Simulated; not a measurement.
Molecule: CS2, net charge 0, triplet state. This is an excited triplet: at this geometry the singlet lies 1.06 eV lower at RI-MP2/CBS(aug-cc-pV(T+d)Z,aug-cc-pV(Q+d)Z)+[CCSD(T)-MP2]/aug-cc-pV(T+d)Z. 
Geometry from a B3LYP-D3(BJ)/def2-TZVP optimisation:
```
C
S 1 1.6250
S 1 1.6250 2 126.12
```
Charge 0, spin multiplicity 3.

Parts of the frozen-core correlation energy in cc-pV(D+d)Z (hartree). Frozen orbitals: 11; correlated occupied orbitals by spin: 9 and 7; virtual: 40 and 42. Open shells are spin-unrestricted. Spin-orbit coupling is left out. Non-relativistic.

```
term                            value
-------------------------  ----------
reference (HF)             -832.86432
MP2 opposite-spin                   …
MP2 same-spin                       …
CCSD correlation             -0.38368
(T)                                 …
T1 diagnostic                   0.030
largest doubles amplitude       0.084
<S^2> of the reference          2.028
```

Question: Fill in the missing entries.

Answer: 
- MP2 opposite-spin, value: -0.25290
- MP2 same-spin, value: -0.09701
- (T), value: -0.01867
